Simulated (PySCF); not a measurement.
Someone meant to run PySCF with MP2/STO-3G on C3H8, triplet, at the geometry of the source list (a higher spin typed on purpose: for a closed-shell molecule this is an excited state) (in this run its highest filled SCF level lies above zero, so its values depend strongly on the basis, on diffuse functions most of all).

PySCF was given this input:
```python
from pyscf import gto, scf, mp

mol = gto.Mole()
mol.atom = '''
    C     1.12840000    0.51630000   -0.31860000
    C     0.13190000   -0.60600000   -0.05960000
    C    -1.22700000   -0.06370000    0.36310000
    H     2.09270000    0.11340000   -0.61920000
    H     0.76850000    1.17070000   -1.10960000
    H     1.27120000    1.11390000    0.57910000
    H     0.52000000   -1.26200000    0.72310000
    H     0.01720000   -1.20520000   -0.96590000
    H    -1.92660000   -0.87630000    0.54410000
    H    -1.13690000    0.52100000    1.27610000
    H    -1.63960000    0.57770000   -0.41260000
'''
mol.basis = 'sto-3g'
mol.spin = 3
mol.verbose = 4
mol.build()

mf = scf.UHF(mol)
mf.kernel()

pt = mp.MP2(mf)
pt.kernel()
print('E(MP2) = %.10f' % pt.e_tot)
```

Output, abridged:

```
Traceback (most recent call last):
  File "input.py", line 20, in <module>
  File "site-packages/pyscf/gto/mole.py", line 2604, in build
  File "site-packages/pyscf/gto/mole.py", line 2392, in nelec
RuntimeError: Electron number 26 and spin 3 are not consistent
Note mol.spin = 2S = Nalpha - Nbeta, not 2S+1
```

**Question.** Diagnose this run.

**Answer.** spin was given the multiplicity 2S+1, but PySCF reads 2S. The program stops before any SCF cycle: `RuntimeError: Electron number 26 and spin 3 are not consistent`. Mend: spin=2.
```diff
 mol.basis = 'sto-3g'
-mol.spin = 3
+mol.spin = 2
 mol.build()
```
The mended run converges to -116.38848 Eh.
